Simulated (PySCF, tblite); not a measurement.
# C3H6O, a complex of two parts: NMR shifts, interaction energy, spin-spin couplings and core binding energies

Aim: the NMR shifts, interaction energy, spin-spin couplings and core binding energies of `CO` with `C#C`.

Computed with tblite 0.8.0 and PySCF 2.14.0; each step states its level. No surroundings beyond the atoms listed, unless a continuum is named. Atoms count from 0, parts from 1.

## 1. Starting point

10 atoms, charge 0, multiplicity 1; geometry: rigid parts in contact. Parts: 1 = atoms 0–5, `CO`, charge 0; 2 = atoms 6–9, `C#C`, charge 0.

## 2. Docking the parts with GFN2-xTB

What the job is given:

```
{"job": {"kind": "dock", "xc": "GFN2-xTB", "basis": "xTB"}, "charge": 0, "multiplicity": 1, "parts": [{"atoms": "0-5", "charge": 0, "multiplicity": 1}, {"atoms": "6-9", "charge": 0, "multiplicity": 1}]}
C     -0.356529     0.007072     0.068320
O      0.929231     0.529303    -0.159874
H     -0.717136    -0.569615    -0.790422
H     -1.015053     0.859926     0.222495
H     -0.383650    -0.627881     0.960707
H      1.543136    -0.198804    -0.301225
C      3.878549    -1.832641    -0.418342
C      3.020724    -1.855940     0.411497
H      4.632834    -1.812282    -1.148109
H      2.266587    -1.876272     1.141416
```

Level: GFN2-xTB search for minima from random contacts, gas phase.

Command:

```console
$ OMP_NUM_THREADS=1 python cluster_run.py task.json out
```

One launch serves the whole session: the jobs run in the order shown.

Log:

```text
step      E/eV     max force
  0    -365.58214    0.151
  1    -365.58250    0.160
  2    -365.58256    0.220
  3    -365.58299    0.075
  4    -365.58341    0.058
  5    -365.58384    0.100
  6    -365.58405    0.063
  7    -365.58420    0.035
  8    -365.58436    0.066
  9    -365.58461    0.105
 10    -365.58501    0.120
 11    -365.58558    0.094
 12    -365.58627    0.107
 13    -365.58709    0.121
 14    -365.58818    0.165
 15    -365.58959    0.199
 16    -365.59112    0.145
 17    -365.59235    0.079
 18    -365.59334    0.073
 19    -365.59429    0.058
 20    -365.59484    0.043
 21    -365.59504    0.069
 22    -365.59523    0.063
 23    -365.59542    0.054
 24    -365.59584    0.063
 25    -365.59626    0.063
 26    -365.59671    0.063
 27    -365.59737    0.072
 28    -365.59793    0.068
 29    -365.59810    0.179
 30    -365.59859    0.060
 31    -365.59880    0.047
 32    -365.59917    0.040
 33    -365.59949    0.067
 34    -365.59991    0.066
 35    -365.60028    0.088
 36    -365.60059    0.055
 37    -365.60087    0.057
 38    -365.60125    0.083
 39    -365.60171    0.120
 40    -365.60237    0.116
 41    -365.60328    0.102
 42    -365.60466    0.120
 43    -365.60631    0.129
 44    -365.60826    0.152
 45    -365.61021    0.150
 46    -365.61248    0.143
 47    -365.61386    0.153
 48    -365.61439    0.115
 49    -365.61465    0.178
 50    -365.61486    0.141
 51    -365.61540    0.060
 52    -365.61579    0.050
 53    -365.61633    0.074
 54    -365.61693    0.090
 55    -365.61776    0.087
 56    -365.61804    0.270
 57    -365.61749    0.263
 58    -365.61864    0.041
 59    -365.61873    0.055
 60    -365.61879    0.029
 61    -365.61884    0.025
 62    -365.61892    0.031
 63    -365.61902    0.030
 64    -365.61908    0.030
 65    -365.61910    0.016
 66    -365.61912    0.022
 67    -365.61913    0.015

distinct minima (kcal/mol above the one taken): 0.00 0.95 1.16 1.63
by PBE0-D3(BJ)/def2-SVP single points: 0.00 1.83 2.60 2.82
binding energy -2.112 kcal/mol
```

Along the way: (not every step is listed)

```
step  energy from step 0 (eV)  largest force (eV/Å)
   0                   0.0000                0.1516
   2                  -0.0004                0.2202
   4                  -0.0013                0.0578
   6                  -0.0019                0.0624
   8                  -0.0022                0.0664
  10                  -0.0029                0.1196
  12                  -0.0041                0.1067
  14                  -0.0060                0.1648
  16                  -0.0090                0.1453
  20                  -0.0127                0.0434
  24                  -0.0137                0.0630
  28                  -0.0158                0.0675
  32                  -0.0170                0.0398
  36                  -0.0185                0.0548
  40                  -0.0202                0.1158
  44                  -0.0261                0.1521
  48                  -0.0323                0.1141
  52                  -0.0337                0.0497
  56                  -0.0359                0.2699
  58                  -0.0365                0.0416
  60                  -0.0367                0.0286
  62                  -0.0368                0.0306
  64                  -0.0369                0.0292
  66                  -0.0370                0.0219
  67                  -0.0370                0.0145
```

Distances of close pairs at the start and the end, largest changes first:

```
 bond  before (Å)  after (Å)  change (Å)
O1–H5       0.963      0.966      +0.004
C0–O1       1.406      1.404      -0.002
C6–C7       1.194      1.195      +0.001
C6–H8       1.050      1.051      +0.001
C0–H4       1.096      1.095      -0.001
C0–H2       1.095      1.096      +0.000
C7–H9       1.050      1.050      +0.000
C0–H3       1.088      1.089      +0.000
```

Contacts between the parts in the structure taken on (a selection, picked against the atoms' radii; other short pairs can be missing):

```
  atoms  distance (Å)  kind (by distance and angle)  angle (°)
H5···C6          2.27  inside the van der Waals sum          –
```

Minima and a leading contact of each: 0.00 kcal/mol, H5···C6 2.27 Å (inside the van der Waals sum); 0.95 kcal/mol, H3···C6 2.76 Å (inside the van der Waals sum); 1.16 kcal/mol, H4···C7 2.80 Å (inside the van der Waals sum); 1.63 kcal/mol, O1···C6 4.26 Å (beyond van der Waals contact).

## 3. Geometry optimisation at PBE0-D3(BJ)/def2-SVPD

What the job is given:

```
{"job": {"xc": "PBE0", "basis": "def2-SVPD", "d3": "d3bj", "grid": 2, "kind": "geom", "shake": 0.01}, "charge": 0, "multiplicity": 1, "parts": [{"atoms": "0-5", "charge": 0, "multiplicity": 1}, {"atoms": "6-9", "charge": 0, "multiplicity": 1}]}
C     -0.078698    -0.092230    -0.054785
O      1.049297     0.694229    -0.293060
H     -0.282828    -0.804599    -0.863368
H     -0.904739     0.629183    -0.043265
H     -0.052897    -0.598769     0.890007
H      1.819417     0.119061    -0.249308
C      3.267505    -1.638212    -0.384097
C      2.887654    -2.030619     0.668440
H      3.603484    -1.296092    -1.298293
H      2.532052    -2.384671     1.615667
```

Log:

```text
step   0  E = -192.68919148  max force = 0.044543
step   1  E = -192.69361882  max force = 0.003540
step   2  E = -192.69366696  max force = 0.000824
step   3  E = -192.69369962  max force = 0.001375
step   4  E = -192.69376184  max force = 0.002374
step   5  E = -192.69379698  max force = 0.001640
step   6  E = -192.69381507  max force = 0.000364
step   7  E = -192.69382018  max force = 0.000244
optimisation converged
```

It took 51 s on 1 thread of Arm Neoverse V1, shared host; peak memory 0.56 GiB.

The steps of the relaxation:

```
step  energy from step 0 (eV)  largest force component (eV/Å)
   0                   0.0000                          2.2905
   1                  -0.1205                          0.1820
   2                  -0.1218                          0.0424
   3                  -0.1227                          0.0707
   4                  -0.1244                          0.1221
   5                  -0.1253                          0.0843
   6                  -0.1258                          0.0187
   7                  -0.1260                          0.0125
```

Close pairs (by a distance rule), those that changed most:

```
 bond  before (Å)  after (Å)  change (Å)
C6–H8       1.032      1.075      +0.042
C0–H4       1.072      1.105      +0.033
C6–C7       1.186      1.209      +0.023
C0–H2       1.097      1.104      +0.008
C0–O1       1.396      1.402      +0.007
C7–H9       1.072      1.074      +0.003
O1–H5       0.962      0.963      +0.001
C0–H3       1.097      1.098      +0.001
```

The final coordinates are the input of the step that follows.

```
                         at the end point                 value
  point group (found at 0.08 Å tolerance)                    C1
rotational constants (GHz, main isotopes)  16.109, 2.718, 2.550
                        dipole moment (D)                  2.04
```

Contacts at the end point (a selection, picked against the atoms' radii; other short pairs can be missing):

```
  atoms  distance (Å)  kind (by distance and angle)  angle (°)
H5···C6          2.41  inside the van der Waals sum          –
```

Against the parts relaxed at this level the binding energy is -3.72 kcal/mol, without counterpoise.

## 4. Shielding tensors: PBE0/pcSseg-2

What the job is given:

```
{"job": {"kind": "nmr", "xc": "PBE0", "basis": "pcSseg-2"}, "charge": 0, "multiplicity": 1, "parts": [{"atoms": "0-5", "charge": 0, "multiplicity": 1}, {"atoms": "6-9", "charge": 0, "multiplicity": 1}]}
C     -0.179127    -0.044210     0.006088
O      1.029603     0.666195    -0.022075
H     -0.255168    -0.779476    -0.814432
H     -0.994315     0.681885    -0.110843
H     -0.333165    -0.574933     0.963390
H      1.759552     0.039264     0.025328
C      3.361271    -1.686352    -0.507367
C      2.955248    -2.000697     0.587311
H      3.725817    -1.409994    -1.479734
H      2.596564    -2.280456     1.560721
```

Method: GIAO PBE0/pcSseg-2 NMR shielding, non-relativistic, gas phase.

Log:

```text
coarse grid: 8064 points
cycle   1  E = -192.8152216081  dE =  1.665e-01  |g| = 6.663e-01  |ddm| = 1.993e+00
cycle   2  E = -192.7392648601  dE =  7.596e-02  |g| = 9.331e-01  |ddm| = 1.070e+00
cycle   3  E = -192.8989331101  dE = -1.597e-01  |g| = 9.846e-02  |ddm| = 7.183e-01
cycle   4  E = -192.9007147483  dE = -1.782e-03  |g| = 2.650e-02  |ddm| = 7.038e-02
cycle   5  E = -192.9008700611  dE = -1.553e-04  |g| = 8.853e-03  |ddm| = 2.968e-02
cycle   6  E = -192.9008799297  dE = -9.869e-06  |g| = 5.909e-03  |ddm| = 8.797e-03
cycle   7  E = -192.9008886811  dE = -8.751e-06  |g| = 5.847e-04  |ddm| = 4.059e-03
final grid: 77064 points
cycle   8  E = -192.9002332857  dE = -6.763e-05  |g| = 7.506e-03  |ddm| = 3.655e-02
cycle   9  E = -192.9002268006  dE =  6.485e-06  |g| = 9.685e-03  |ddm| = 9.723e-03
cycle  10  E = -192.9002448073  dE = -1.801e-05  |g| = 1.188e-03  |ddm| = 5.042e-03
cycle  11  E = -192.9002450671  dE = -2.597e-07  |g| = 3.928e-04  |ddm| = 1.085e-03
cycle  12  E = -192.9002450884  dE = -2.130e-08  |g| = 2.599e-04  |ddm| = 3.837e-04
cycle  13  E = -192.9002451048  dE = -1.645e-08  |g| = 2.526e-05  |ddm| = 1.721e-04
cycle  14  E = -192.9002451049  dE = -1.236e-10  |g| = 8.232e-06  |ddm| = 2.292e-05
converged SCF energy = -192.9002451049

GIAO shielding tensors (ppm)
atom      isotropic    diamagn.    paramagn.     s11        s22        s33       span
  0 C      131.065     242.747    -111.682    101.821    110.115    181.259     79.438
  1 O      319.675     387.375     -67.700    261.006    302.440    395.579    134.573
  2 H       27.761      32.987      -5.226     24.211     25.905     33.168      8.958
  3 H       27.909      30.891      -2.983     24.632     25.948     33.146      8.514
  4 H       27.882      32.764      -4.882     24.346     25.840     33.461      9.115
  5 H       29.932      38.014      -8.083     17.908     24.460     47.427     29.519
  6 C      105.383     262.088    -156.705     17.894     22.034    276.221    258.327
  7 C      105.733     262.402    -156.669     19.100     22.342    275.758    256.658
  8 H       29.665      30.998      -1.333     24.041     25.220     39.735     15.694
  9 H       29.638      31.305      -1.667     23.985     25.459     39.470     15.485

== part 1 alone, relaxed ==
coarse grid: 4656 points
cycle   1  E = -115.5792496910  dE =  5.984e-02  |g| = 5.916e-01  |ddm| = 1.403e+00
cycle   2  E = -115.5018812306  dE =  7.737e-02  |g| = 8.859e-01  |ddm| = 7.479e-01
cycle   3  E = -115.6423310502  dE = -1.404e-01  |g| = 4.733e-02  |ddm| = 4.659e-01
cycle   4  E = -115.6426805377  dE = -3.495e-04  |g| = 1.725e-02  |ddm| = 2.507e-02
cycle   5  E = -115.6427439194  dE = -6.338e-05  |g| = 5.026e-03  |ddm| = 1.153e-02
cycle   6  E = -115.6427492284  dE = -5.309e-06  |g| = 3.275e-04  |ddm| = 2.537e-03
final grid: 43904 points
cycle   7  E = -115.6398052962  dE = -4.332e-05  |g| = 6.414e-03  |ddm| = 1.555e-02
cycle   8  E = -115.6398000532  dE =  5.243e-06  |g| = 8.401e-03  |ddm| = 6.084e-03
cycle   9  E = -115.6398132715  dE = -1.322e-05  |g| = 7.659e-04  |ddm| = 3.520e-03
cycle  10  E = -115.6398133772  dE = -1.058e-07  |g| = 1.938e-04  |ddm| = 4.781e-04
cycle  11  E = -115.6398133847  dE = -7.485e-09  |g| = 1.737e-05  |ddm| = 1.006e-04
cycle  12  E = -115.6398133848  dE = -4.573e-11  |g| = 2.007e-06  |ddm| = 1.046e-05
converged SCF energy = -115.6398133848

GIAO shielding tensors (ppm)
atom      isotropic    diamagn.    paramagn.     s11        s22        s33       span
  0 C      129.937     238.589    -108.651     99.879    107.749    182.184     82.304
  1 O      328.355     382.644     -54.289    286.787    303.343    394.934    108.147
  2 H       27.719      29.136      -1.417     23.947     25.920     33.291      9.344
  3 H       27.856      28.476      -0.619     24.881     25.890     32.798      7.916
  4 H       27.719      29.125      -1.407     23.945     25.921     33.291      9.346
  5 H       31.774      31.237       0.538     22.402     28.534     44.387     21.984

== part 2 alone, relaxed ==
coarse grid: 3416 points
cycle   1  E = -77.2290948853  dE =  9.582e-02  |g| = 3.220e-01  |ddm| = 1.413e+00
cycle   2  E = -77.2333989858  dE = -4.304e-03  |g| = 2.836e-01  |ddm| = 4.137e-01
cycle   3  E = -77.2546086966  dE = -2.121e-02  |g| = 1.525e-02  |ddm| = 2.594e-01
cycle   4  E = -77.2546706912  dE = -6.199e-05  |g| = 1.885e-03  |ddm| = 2.968e-02
cycle   5  E = -77.2546713595  dE = -6.683e-07  |g| = 6.262e-05  |ddm| = 3.462e-03
final grid: 33160 points
cycle   6  E = -77.2566730883  dE = -2.500e-05  |g| = 3.088e-03  |ddm| = 4.043e-02
cycle   7  E = -77.2566736371  dE = -5.489e-07  |g| = 2.793e-03  |ddm| = 6.630e-03
cycle   8  E = -77.2566757384  dE = -2.101e-06  |g| = 1.059e-04  |ddm| = 2.998e-03
cycle   9  E = -77.2566757396  dE = -1.147e-09  |g| = 4.805e-05  |ddm| = 1.299e-04
cycle  10  E = -77.2566757396  dE =  1.371e-11  |g| = 4.779e-05  |ddm| = 5.772e-05
cycle  11  E = -77.2566757401  dE = -5.781e-10  |g| = 5.199e-07  |ddm| = 2.951e-05
converged SCF energy = -77.2566757401

GIAO shielding tensors (ppm)
atom      isotropic    diamagn.    paramagn.     s11        s22        s33       span
  0 C      107.591     261.551    -153.960     21.845     21.845    279.084    257.239
  1 C      107.591     261.551    -153.960     21.844     21.845    279.084    257.239
  2 H       29.920      31.104      -1.185     24.818     24.818     40.124     15.306
  3 H       29.920      31.105      -1.185     24.818     24.818     40.124     15.306
```

Run time: 34 s. Hardware: 1 thread of Arm Neoverse V1, shared host; peak memory 0.79 GiB.

No reference compound was run at this level, so shieldings alone are listed.

```
atoms                        environment  σ (ppm)
   C6              carbon bonded to C, H    105.4
   C7              carbon bonded to C, H    105.7
   C0            carbon bonded to O, 3 H    131.1
   H2   hydrogen on a carbon bonded to O    27.76
   H4   hydrogen on a carbon bonded to O    27.88
   H3   hydrogen on a carbon bonded to O    27.91
   H9   hydrogen on a carbon bonded to C    29.64
   H8   hydrogen on a carbon bonded to C    29.67
   H5  hydrogen on an oxygen bonded to C    29.93
   O1              oxygen bonded to C, H    319.7
```

Charges from the same density, by scheme (e):

```
atoms  Mulliken    IAO  Hirshfeld  ESP fit
   C0      0.15  -0.20      -0.06     0.03
   O1     -0.42  -0.57      -0.25    -0.56
   C6     -0.06  -0.20      -0.07    -0.24
   C7     -0.07  -0.20      -0.07    -0.31
```

Mayer bond orders: C0–O1 0.93, C6–C7 2.71.

What binding changes (parts relaxed alone, same level, their own basis):

```
atom  σ alone (ppm)  σ in the cluster  shift on binding (ppm)
  O1         328.35            319.68                   +8.68
  C6         107.59            105.38                   +2.21
  C7         107.59            105.73                   +1.86
  C0         129.94            131.07                   -1.13
  H3          27.86             27.91                   -0.05
  H5          31.77             29.93                   +1.84
  H9          29.92             29.64                   +0.28
  H8          29.92             29.67                   +0.25
  H4          27.72             27.88                   -0.16
```

[end of part 1 of 3]
